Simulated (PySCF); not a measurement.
A species of formula C4H11P has this rotational fingerprint, computed with CAM-B3LYP/def2-SVPD in PySCF (dipole) on a GFN2-xTB geometry, gas phase:

- Rotational constants: A = 3781, B = 3441, C = 3179 MHz
- Dipole components: |μa| = 3.39 D, |μb| = 0.00 D, |μc| = 0.99 D
- Inertial defect: -121.55 u·Å²
- κ: -0.13

Question: Which structure is it? (One computed conformer of each.)
A. `[CH3:1][PH:2][CH:3]([CH3:4])[CH3:5]` with C1–P2–C3–C4 75°
B. `[CH3:1][CH2:2][PH:3][CH2:4][CH3:5]` with C1–C2–P3–C4 169°, C2–P3–C4–C5 -168°
C. `C=P(C)(C)C`

Answer: C. It is C=P(C)(C)C, an asymmetric top, point group Cs. The candidates at the same level (rigid rotor, commonest isotopes):

```json
{"SMILES": "CPC(C)C", "A (MHz)": "5814", "B (MHz)": "2625", "C (MHz)": "2074", "μa (D)": "0.16", "μb (D)": "0.67", "μc (D)": "1.10", "Δ (u·Å²)": "-35.79", "point group": "C1", "rotor": "asymmetric top"}
{"SMILES": "C=P(C)(C)C", "A (MHz)": "3781", "B (MHz)": "3441", "C (MHz)": "3179", "μa (D)": "3.39", "μb (D)": "0.00", "μc (D)": "0.99", "Δ (u·Å²)": "-121.55", "point group": "Cs", "rotor": "asymmetric top"}
{"SMILES": "CCPCC", "A (MHz)": "12599", "B (MHz)": "1675", "C (MHz)": "1566", "μa (D)": "0.00", "μb (D)": "1.23", "μc (D)": "0.47", "Δ (u·Å²)": "-19.05", "point group": "Cs", "rotor": "near-prolate asymmetric top"}
```

`CPC(C)C` has A 54 % too high; `CCPCC` has A 233 % too high. In the right answer the mirror of this Cs structure is the ac plane, so μb vanishes by symmetry (the 0.02 D computed is a residue). No structure here is proved a minimum.

Timing: 3 timed runs behind this (TDDFT CAM-B3LYP/def2-SVPD; inputs of 16 atoms) took 29 to 64 s of wall time each, on one thread of Arm Neoverse V1 (where recorded). Some hosts were shared, so the times are rough.
